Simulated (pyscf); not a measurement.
5 gas-phase steps of one pattern: substitution at C on the doublet surface, Al–C or C–Ga or C–In broken and C–C formed. Single points on ωB97X-D3(BJ)/def2-SVP structures (PySCF, gas phase). Electronic energies in eV, from the separated reactants; ΔE‡ and ΔE at ωB97M-D3(BJ)/def2-TZVP. Rows were drawn at random from the steps of this pattern with a verified saddle, stable references and no exit in the data more than 5 kcal/mol lower.

```
row                                                                                                                            step     ΔE   ΔE‡
---  ------------------------------------------------------------------------------------------------------------------------------  -----  ----
1                                 H₃C–InH₂ (SMILES [CH3][InH2]) + CH₃• (SMILES [CH3]) → H₃C–CH₃ (SMILES CC) + InH₂• (SMILES [InH2])  -1.33     ?
2                                H₃C–GaH₂ (SMILES [CH3][GaH2]) + CH₃• (SMILES [CH3]) -> H₃C–CH₃ (SMILES CC) + GaH₂• (SMILES [GaH2])  -0.82  1.32
3    H₃C–Al(CH₃)–Cl (SMILES [CH3][Al]([CH3])[Cl]) + CH₃• (SMILES [CH3]) → H₃C–CH₃ (SMILES CC) + [H₃C–Al–Cl]• (SMILES [CH3][Al][Cl])  -0.45  1.49
4       H₃C–Al(CH₃)–F (SMILES [CH3][Al]([CH3])[F]) + CH₃• (SMILES [CH3]) -> H₃C–CH₃ (SMILES CC) + [H₃C–Al–F]• (SMILES [CH3][Al][F])  -0.43  1.54
5                H₃C–Al(F)–F (SMILES [CH3][Al]([F])[F]) + CH₃• (SMILES [CH3]) → H₃C–CH₃ (SMILES CC) + [F–Al–F]• (SMILES [F][Al][F])  -0.34  1.46
```

Task: Fit ΔE‡ = a + b·ΔE to the other rows and predict row 1.

Result: Over the 4 complete rows the means are -0.51 (ΔE) and 1.45 (ΔE‡); least squares gives b = 0.38 and a = 1.65 eV, with residuals of 0.04 eV (root mean square; largest 0.06, row 5). For row 1: 1.65 + 0.38 × (-1.33) = 1.14 eV, an extrapolation. The computed barrier is 1.06 eV, 0.08 under the line. The slope rests mostly on row 2, the only gallium row, since the three aluminium rows lie close together in ΔE. Each barrier is that of the saddle found. Elements up to Kr have no core potential and no relativistic terms here. Elements past Kr carry the def2 core potentials, without spin-orbit coupling.
